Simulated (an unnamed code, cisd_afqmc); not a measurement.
System: AlCl₃, charge 0, singlet. AlCl3 (SMILES [Cl][Al]([Cl])[Cl]).
B3LYP-D3(BJ)/def2-TZVP minimum from the unnamed code:
```xyz
4

Al     0.0000     0.0000     0.0000
Cl    -0.0059     2.0762     0.0283
Cl     1.8011    -1.0328    -0.0289
Cl    -1.7952    -1.0434     0.0007
```
Charge 0, spin multiplicity 1.

Atomisation energy term by term, kcal/mol (programs: unnamed code, cisd_afqmc). Radicals and triplets start from unrestricted determinants; spin-orbit coupling is neglected. Correlated methods leave the cores frozen. Rows without X2C or -DK are non-relativistic. AFQMC is phaseless with a CISD trial state; ± is one standard error, without the phaseless bias. Outlying blocks are dropped, and bars are widened where a walk drifts. Over all cases where full CI ran beside it in this data, AFQMC minus full CI had a median of +0.1 mEh and passed +0.4 mEh in a tenth of the cases. CBS(X,Y): correlation extrapolated as X^-3, Hartree-Fock from the larger set (Q,5: extrapolated as (X+1)exp(-9√X)). A bracket is a step between two methods taken in the basis named. '+ core + X2C': CCSD(T) terms for core correlation (cc-pwCVTZ, 1s frozen past Ne) and scalar relativity (cc-pVTZ-DK). Where a partner has so few electrons that a lower coupled-cluster level is exact, that level stands in.

```json
[
 {"term": "Hartree-Fock", "basis": "CBS(cc-pV(Q+d)Z,cc-pV(5+d)Z)", "kcal/mol": "244.38"},
 {"term": "CCSD correlation", "basis": "CBS(cc-pV(Q+d)Z,cc-pV(5+d)Z)", "kcal/mol": "61.93"},
 {"term": "(T)", "basis": "CBS(cc-pV(Q+d)Z,cc-pV(5+d)Z)", "kcal/mol": "7.71"},
 {"term": "CCSDT(Q) - CCSD(T)", "basis": "cc-pV(D+d)Z", "kcal/mol": "0.26"},
 {"term": "core correlation", "basis": "cc-pwCVTZ", "kcal/mol": "-0.51"},
 {"term": "scalar relativity", "basis": "X2C, cc-pVTZ-DK", "kcal/mol": "-1.24"},
 {"term": "minus zero-point energy", "basis": "B3LYP-D3(BJ)/def2-TZVP, harmonic", "kcal/mol": "-3.00"},
 {"term": "sum: D0", "basis": "", "kcal/mol": "309.5"}
]
```

The step beyond CCSD(T) by other levels: AFQMC/CISD in cc-pV(T+d)Z 1.07 ± 0.36; AFQMC/CISD in cc-pV(Q+d)Z 1.00 ± 0.45 kcal/mol.
